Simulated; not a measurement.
A run for the program: R-RI-MP2/aug-cc-pV(T+d)Z on C2H6 (SMILES CC) with ghost functions, monomers drawn apart or pushed together. Files ending in .json are basis or fitting sets from the Basis Set Exchange.

Input:
```yaml
crystal:
  periodic: [false, false, false]
  atoms:
    - {symbol: C, position_ang: [-0.94519741, -0.30451885, 6.12256108]}
    - {symbol: C, position_ang: [0.58044472, -0.26956051, 6.13004835]}
    - {symbol: H, position_ang: [-1.34437024, -0.02579754, 5.14568783]}
    - {symbol: H, position_ang: [-1.35950549, 0.38909800, 6.85662660]}
    - {symbol: H, position_ang: [-1.31987801, -1.30134338, 6.36373533]}
    - {symbol: H, position_ang: [1.00061033, -0.97583102, 5.41057525]}
    - {symbol: H, position_ang: [0.98036585, -0.52997441, 7.11184775]}
    - {symbol: H, position_ang: [0.95568035, 0.72487611, 5.87798616]}
basis:
  gaussian:
    orbitals: aug-cc-pV_T+d_Z.json
    fitting: {mean_field: def2-universal-JKFIT, correlation: aug-cc-pVTZ-RIFIT.json}
    ghost_atoms:
      - {symbol: S, position_ang: [0.14783482, 0.12317471, -0.19878010]}
      - {symbol: H, position_ang: [0.90338942, 0.48977931, 0.84802223]}
      - {symbol: H, position_ang: [-0.29284410, -0.97515933, 0.43460213]}
magnetization: {spin_polarized: false}
correlation: {method: mp2, electrons: outside_noble_gas}
scf: {lower_state_search: off}
```

The head of its log:

```
WARN dft: RAYON_NUM_THREADS=1 ignored (pool sized by the plan → 1); use --threads N
Functional definition: HF
these checks for a lower state are left out or cut short: stability, starts, cluster_reference, orbital_swaps, neighbouring_geometries, increment
integrals: 0.33 GiB planned
422 factors; integrals over basis functions are off by at most 1.3e0 eV
mean field: 0.57 GiB planned
mean field evaluation 1: about -2154.3498 eV, gradient 3.1e1 eV
mean field evaluation 2: about -2156.3517 eV, gradient 1.3e1 eV
mean field evaluation 4: about -2156.7800 eV, gradient 2.8e-1 eV
mean field evaluation 8: about -2156.7805 eV, gradient 2.8e-6 eV
mean field -2156.78050655 eV, -79.2602216975 hartree, gradient 2.8e-6 eV, S^2 0.000000; 0 other end points of the search recorded, 0 dependent functions left out
2 core orbitals not correlated
727 factors; their error is unknown
reference -2156.78050655 eV, -79.2602216975 hartree; 7, 7 occupied and 322, 322 virtual orbitals, 727 factors
```

### Question
What total energy does the run end on?

### Answer
-79.6352 hartree.
